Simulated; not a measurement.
The cluster Si₃. Total charge 0; singlet. Geometry relaxed at PBE-D4/def2-TZVP.

```tsv
atom	x (Å)	y (Å)	z (Å)
Si1	1.009	-0.386	-0.222
Si2	-0.288	1.282	-0.797
Si3	-0.720	-0.896	1.020
```

At PBE0-D4/def2-TZVP a triplet of charge 0 lies 0.21 eV below the restricted singlet, each at its own geometry. The structure comes from a short search, and lower isomers may exist.

Question: Estimate the harmonic wavenumbers at RKS PBE-D4/def2-TZVP (unscaled). Is this a minimum?

Answer: 178, 533, 539 cm⁻¹. Yes, no mode is imaginary beyond noise. Zero-point energy 7.5 kJ/mol. It took 4.2 s on 2 threads of Arm Neoverse V2 on a shared host.
